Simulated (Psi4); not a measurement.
# UB3LYP/def2-TZVPP run of AlF2 (SMILES [F][Al][F]), part 2 of 2

Psi4 1.11.

### 3 The singlet cation, same level

File run.py:

```python
import psi4

psi4.set_memory('1600 MB')
psi4.set_num_threads(1)
psi4.core.set_output_file('run.log', False)

mol = psi4.geometry("""
1 1
F      0.533000    -1.361200     0.136400
Al     0.388700     0.275400     0.245200
F     -0.932500     1.021000    -0.394800
symmetry c1
""")

options = {'basis': 'def2-TZVPP', 'reference': 'rks', 'puream': True, 'e_convergence': 1e-09, 'd_convergence': 1e-08, 'scf_type': 'pk', 'dft_radial_points': 99, 'dft_spherical_points': 590}
psi4.set_options(options)

E = psi4.gradient('b3lyp', molecule=mol)
print('gradient / Eh bohr^-1')
print(E.np.round(6))
```

On the command line:

```bash
$ python run.py
```

run.log:

```text
gradient() will perform analytic gradient computation.

   => Loading Basis Set <=

    Name: DEF2-TZVPP
    Role: ORBITAL
    Keyword: BASIS

         ---------------------------------------------------------
                                   SCF
                              RKS Reference
                        1 Threads,   1525 MiB Core
         ---------------------------------------------------------

  ==> Geometry <==

    Molecular point group: c1
    Full point group: Cs

    Geometry (in Angstrom), charge = 1, multiplicity = 1:

       Center              X                  Y                   Z               Mass
    ------------   -----------------  -----------------  -----------------  -----------------
         F            0.481101511460    -1.383050572050    -0.000000000000    18.998403162730
         AL           0.407001921208     0.261828979991    -0.000000000000    26.981538530000
         F           -1.059125776173     1.011200967039     0.000000000000    18.998403162730

  Running in c1 symmetry.

  Rotational constants: A =      1.55996  B =      0.21896  C =      0.19201 [cm^-1]
  Rotational constants: A =  46766.27906  B =   6564.33868  C =   5756.34987 [MHz]
  Nuclear repulsion =   90.260752901983039

  Charge       = 1
  Multiplicity = 1
  Electrons    = 30
  Nalpha       = 15
  Nbeta        = 15

  ==> Algorithm <==

  SCF Algorithm Type is PK.
  DIIS enabled.
  MOM disabled.
  Fractional occupation disabled.
  Guess Type is SAD.
  Energy threshold   = 1.00e-09
  Density threshold  = 1.00e-08
  Integral threshold = 1.00e-12

  ==> Primary Basis <==

  Basis Set: DEF2-TZVPP
    Blend: DEF2-TZVPP
    Number of shells: 36
    Number of basis functions: 104
    Number of Cartesian functions: 120
    Spherical Harmonics?: true
    Max angular momentum: 3

  ==> DFT Potential <==

   => LibXC <=

    Version 7.1.2

   => Composite Functional: B3LYP <=

    B3LYP Hyb-GGA Exchange-Correlation Functional

    Deriv               =              1
    GGA                 =           TRUE
    Meta                =          FALSE

    Exchange Hybrid     =           TRUE
    MP2 Hybrid          =          FALSE

   => Exchange Functionals <=

    0.0800   Slater exchange
    0.7200         Becke 88

   => Exact (HF) Exchange <=

    0.2000               HF

   => Correlation Functionals <=

    0.1900   Vosko, Wilk & Nusair (VWN5_RPA)
    0.8100   Lee, Yang & Parr

   => LibXC Density Thresholds  <==

    XC_HYB_GGA_XC_B3LYP:  1.00E-15

   => Molecular Quadrature <=

    Radial Scheme          =       TREUTLER
    Pruning Scheme         =           NONE
    Nuclear Scheme         =       TREUTLER

    Blocking Scheme        =         OCTREE
    BS radius alpha        =              1
    Pruning alpha          =              1
    Radial Points          =             99
    Spherical Points       =            590
    Total Points           =         168839
    Total Blocks           =           1321
    Max Points             =            256
    Max Functions          =            101
    Weights Tolerance      =       1.00E-15

  ==> Integral Setup <==

  Using in-core PK algorithm.
   Calculation information:
      Number of atoms:                   3
      Number of AO shells:              36
      Number of primitives:             67
      Number of atomic orbitals:       120
      Number of basis functions:       104

      Integral cutoff                 1.00e-12
      Number of threads:                 1

  Performing in-core PK
  Using 29817060 doubles for integral storage.
  We computed 194758 shell quartets total.
  Whereas there are 222111 unique shell quartets.

  ==> DiskJK: Disk-Based J/K Matrices <==

    J tasked:                  Yes
    K tasked:                  Yes
    wK tasked:                  No
    Memory [MiB]:              892
    Schwarz Cutoff:          1E-12

  Cached 50.0% of DFT collocation blocks in 0.191 [GiB].

  Minimum eigenvalue in the overlap matrix is 5.9360625427E-03.
  Reciprocal condition number of the overlap matrix is 1.4486989382E-03.
    Using symmetric orthogonalization.

  ==> Pre-Iterations <==

  SCF Guess: Superposition of Atomic Densities via on-the-fly atomic UHF (no occupation information).

   -------------------------
    Irrep   Nso     Nmo
   -------------------------
     A        104     104
   -------------------------
    Total     104     104
   -------------------------

  ==> Iterations <==

                        Total Energy        Delta E     RMS |[F,P]|

   @RKS iter SAD:  -441.66228539999031   -4.41662e+02   0.00000e+00
   @RKS iter   1:  -441.81665918166453   -1.54374e-01   6.95915e-03 ADIIS/DIIS
   @RKS iter   2:  -440.77623799153849    1.04042e+00   1.78670e-02 ADIIS/DIIS
   @RKS iter   3:  -441.99034449033348   -1.21411e+00   9.18172e-04 ADIIS/DIIS
   @RKS iter   4:  -441.99179950707054   -1.45502e-03   2.74355e-04 ADIIS/DIIS
   @RKS iter   5:  -441.99199001080882   -1.90504e-04   7.76738e-05 DIIS
   @RKS iter   6:  -441.99201376885890   -2.37581e-05   7.84377e-06 DIIS
   @RKS iter   7:  -441.99201398013827   -2.11279e-07   9.82020e-07 DIIS
   @RKS iter   8:  -441.99201398090167   -7.63407e-10   8.35243e-07 DIIS
   @RKS iter   9:  -441.99201398319798   -2.29630e-09   8.05436e-08 DIIS
   @RKS iter  10:  -441.99201398322339   -2.54090e-11   6.08884e-09 DIIS
  Energy and wave function converged.

  ==> Post-Iterations <==

   Electrons on quadrature grid:
      Ntotal   =   30.0000009994 ; deviation = 9.994e-07

    Orbital Energies [Eh]
    ---------------------

    Doubly Occupied:

       1A    -56.440893     2A    -24.932108     3A    -24.932107
       4A     -4.538104     5A     -3.093994     6A     -3.092298
       7A     -3.086324     8A     -1.424350     9A     -1.416352
      10A     -0.751169    11A     -0.712736    12A     -0.688153
      13A     -0.686033    14A     -0.672999    15A     -0.666430

    Virtual:

      16A     -0.453866    17A     -0.293800    18A     -0.207330
      19A     -0.205321    20A     -0.086380    21A     -0.053843
      22A     -0.043334    23A     -0.028252    24A     -0.021681
      25A     -0.013047    26A      0.010320    27A      0.070424
      28A      0.116997    29A      0.319544    30A      0.345663
      31A      0.357374    32A      0.371278    33A      0.377910
      34A      0.426406    35A      0.446938    36A      0.466887
      37A      0.469921    38A      0.469979    39A      0.475920
      40A      0.536498    41A      0.593047    42A      0.596484
      43A      0.620766    44A      0.680554    45A      0.697542
      46A      0.707179    47A      0.779644    48A      0.881125
      49A      1.488684    50A      1.501934    51A      1.671213
      52A      1.741496    53A      1.798838    54A      1.825574
      55A      1.846608    56A      2.043059    57A      2.085568
      58A      2.090411    59A      2.206790    60A      2.274978
      61A      2.370202    62A      2.756865    63A      2.765258
      64A      2.800990    65A      2.893359    66A      2.951723
      67A      3.010786    68A      3.078748    69A      3.110160
      70A      3.114155    71A      3.279309    72A      3.554064
      73A      3.698913    74A      3.757948    75A      6.586700
      76A      6.593335    77A      6.594611    78A      6.602759
      79A      6.605079    80A      6.611761    81A      6.615993
      82A      6.616896    83A      6.617095    84A      6.620178
      85A      6.623089    86A      6.624492    87A      6.628424
      88A      6.635778    89A      7.256593    90A      8.008520
      91A      8.034649    92A      8.058390    93A      8.070577
      94A      8.244675    95A      8.265492    96A      8.286814
      97A      8.341368    98A      8.373638    99A      8.452246
     100A      8.744561   101A      8.946384   102A      9.374828
     103A     56.449019   104A     56.477774

    Final Occupation by Irrep:
              A
    DOCC [    15 ]
    NA   [    15 ]
    NB   [    15 ]

  @RKS Final Energy:  -441.99201398322339

   => Energetics <=

    Nuclear Repulsion Energy =             90.2607529019830395
    One-Electron Energy =                -787.4882295826605514
    Two-Electron Energy =                 287.0394586590763879
    DFT Exchange-Correlation Energy =     -31.8039959616223094
    Empirical Dispersion Energy =           0.0000000000000000
    VV10 Nonlocal Energy =                  0.0000000000000000
    Total Energy =                       -441.9920139832233872

Computation Completed

Properties will be evaluated at   0.000000,   0.000000,   0.000000 [a0]

Properties computed using the SCF density matrix

 Multipole Moments:

 ------------------------------------------------------------------------------------
     Multipole            Electronic (a.u.)      Nuclear  (a.u.)        Total (a.u.)
 ------------------------------------------------------------------------------------

 L = 1.  Multiply by 2.5417464519 to convert [e a0] to [Debye]
 Dipole X            :          1.8107608            0.1678201            1.9785810
 Dipole Y            :          1.1648836            0.1079606            1.2728442
 Dipole Z            :          0.0000000           -0.0000000            0.0000000
 Magnitude           :                                                    2.3526400

 ------------------------------------------------------------------------------------

	total time  =          6 seconds =       0.10 minutes

         ------------------------------------------------------------
                                   SCF GRAD
         ------------------------------------------------------------

  ==> Geometry <==

    Molecular point group: c1
    Full point group: Cs

    Geometry (in Angstrom), charge = 1, multiplicity = 1:

       Center              X                  Y                   Z               Mass
    ------------   -----------------  -----------------  -----------------  -----------------
         F            0.481101511460    -1.383050572050    -0.000000000000    18.998403162730
         AL           0.407001921208     0.261828979991    -0.000000000000    26.981538530000
         F           -1.059125776173     1.011200967039     0.000000000000    18.998403162730

  Nuclear repulsion =   90.260752901983039

  ==> Basis Set <==

  Basis Set: DEF2-TZVPP
    Blend: DEF2-TZVPP
    Number of shells: 36
    Number of basis functions: 104
    Number of Cartesian functions: 120
    Spherical Harmonics?: true
    Max angular momentum: 3

  ==> DirectJKGrad: Integral-Direct SCF Gradients <==

    Gradient:                    1
    J tasked:                  Yes
    K tasked:                  Yes
    wK tasked:                  No
    Integrals threads:           1
    Schwarz Cutoff:          1E-12

  ==> DFT Potential <==

   => LibXC <=

    Version 7.1.2

   => Composite Functional: B3LYP <=

    B3LYP Hyb-GGA Exchange-Correlation Functional

    Deriv               =              1
    GGA                 =           TRUE
    Meta                =          FALSE

    Exchange Hybrid     =           TRUE
    MP2 Hybrid          =          FALSE

   => Exchange Functionals <=

    0.0800   Slater exchange
    0.7200         Becke 88

   => Exact (HF) Exchange <=

    0.2000               HF

   => Correlation Functionals <=

    0.1900   Vosko, Wilk & Nusair (VWN5_RPA)
    0.8100   Lee, Yang & Parr

   => LibXC Density Thresholds  <==

    XC_HYB_GGA_XC_B3LYP:  1.00E-15

   => Molecular Quadrature <=

    Radial Scheme          =       TREUTLER
    Pruning Scheme         =           NONE
    Nuclear Scheme         =       TREUTLER

    Blocking Scheme        =         OCTREE
    BS radius alpha        =              1
    Pruning alpha          =              1
    Radial Points          =             99
    Spherical Points       =            590
    Total Points           =         168839
    Total Blocks           =           1321
    Max Points             =            256
    Max Functions          =            101
    Weights Tolerance      =       1.00E-15

  -Total Gradient:
     Atom            X                  Y                   Z
    ------   -----------------  -----------------  -----------------
       1       -0.016915628105    -0.032036497145    -0.000000000000
       2        0.053121687576     0.034178646504     0.000000000000
       3       -0.036162094051    -0.002113863602     0.000000000000

	total time  =          3 seconds =       0.05 minutes
```

Standard output:

```text
Memory set to   1.490 GiB by Python driver.
  Threads set to 1 by Python driver.
gradient / Eh bohr^-1
[[-0.016916 -0.032036 -0.      ]
 [ 0.053122  0.034179  0.      ]
 [-0.036162 -0.002114  0.      ]]
```

Wall time 11 s (1 thread of Intel Xeon 6975P-C (Granite Rapids), shared host); peak memory 0.64 GiB.

### 4 Outcome

What follows sums up all 2 parts.

Level: UB3LYP/def2-TZVPP.

| quantity | value |
| --- | --- |
| doublet AlF2: total energy | -442.34769 Eh |
| doublet AlF2: dipole moment | 1.87 D |
| doublet AlF2: HOMO energy (highest over α and β) | -6.80 eV |
| doublet AlF2: LUMO energy (lowest over α and β) | -3.74 eV |
| doublet AlF2: ⟨S²⟩ | 0.751 |
| doublet AlF2: largest force on an atom | 0.179 eV/Å |
| singlet cation: total energy | -441.99201 Eh |
| singlet cation: HOMO energy | -18.13 eV |
| singlet cation: LUMO energy | -12.35 eV |
| singlet cation: HOMO–LUMO gap | 5.78 eV |
| singlet cation: largest force on an atom | 3.248 eV/Å |
| vertical ionisation energy (to the singlet cation) | 9.678 eV |

In words: Removing an electron at fixed nuclei costs 9.68 eV (934 kJ/mol). Only the singlet of the ionised species was computed; a triplet could lie lower.
